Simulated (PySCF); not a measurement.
Core binding energy against partial charge

Compound: C4H5OP.
Structure used (GFN2-xTB), in Å, numbered top down from 1:
```xyz
11
C4H5OP angstrom
C     -1.656   -0.113    0.046
C     -0.174    0.038    0.010
C      0.572    1.167    0.136
P      2.298    0.814    0.021
C      1.858   -0.821   -0.188
O      0.544   -1.080   -0.172
H     -2.124    0.855    0.197
H     -2.013   -0.543   -0.888
H     -1.946   -0.782    0.856
H      0.156    2.146    0.287
H      2.491   -1.679   -0.331
```

Binding energies: PySCF 2.14.0, delta-SCF UKS SCAN, pcX-2 on the ionised atom, pcseg-1 elsewhere, spin-free X2C. Charges: PBE0/pcSseg-1 ground-state density, for the ionised atom.

| atom | environment | C 1s (eV) | Mulliken (e) | IAO (e) | Hirshfeld (e) | ESP (e) |
| --- | --- | --- | --- | --- | --- | --- |
| C3 | aromatic CH carbon | 290.03 | -0.461 | -0.444 | -0.154 | -0.253 |
| C1 | benzylic-type carbon | 291.23 | -0.146 | -0.435 | -0.115 | -0.746 |
| C5 | aromatic CH next to a ring oxygen | 291.31 | -0.154 | -0.228 | -0.052 | -0.133 |
| C2 | substituted aromatic carbon | 291.96 | +0.098 | +0.193 | +0.073 | +0.364 |

Q: How well does each charge scheme correlate with the binding energies over these sites?

A: Mulliken: r = 0.99, slope 3.5 eV per e; Hirshfeld: r = 0.87, slope 7.1 eV per e; IAO: r = 0.79, slope 2.1 eV per e; ESP: r = 0.44, slope 0.8 eV per e. Mulliken charges have the highest r, on only 4 points.

Q: The point-charge model writes a binding energy as kq + V + constant, with V the potential of the other atoms' charges at the site. What does it give with the Hirshfeld charges?

A: V = Σ 14.40 eV Å × q/r over all other atoms: +1.41 eV at C3, +2.02 eV at C1, +0.33 eV at C5, -1.76 eV at C2. Fitting binding energy − V to q gives k = 23.0 eV per e and leaves an rms residual of 0.13 eV, against 0.34 eV for the fit on q alone. The model has no term for differences in relaxation between sites.

Geometry: GFN2-xTB; no solvent, vibrations or thermal averaging.

Cost: of two timed runs behind this (inputs of 11 atoms), the shorter took 24 s of wall time and the longer 2.8 min, on one thread of Arm Neoverse N1 or Intel Xeon at 2.5 GHz. Of these: PBE0/pcSseg-1 NMR shielding, 24 s. The hosts were shared with other jobs, which can slow a run.
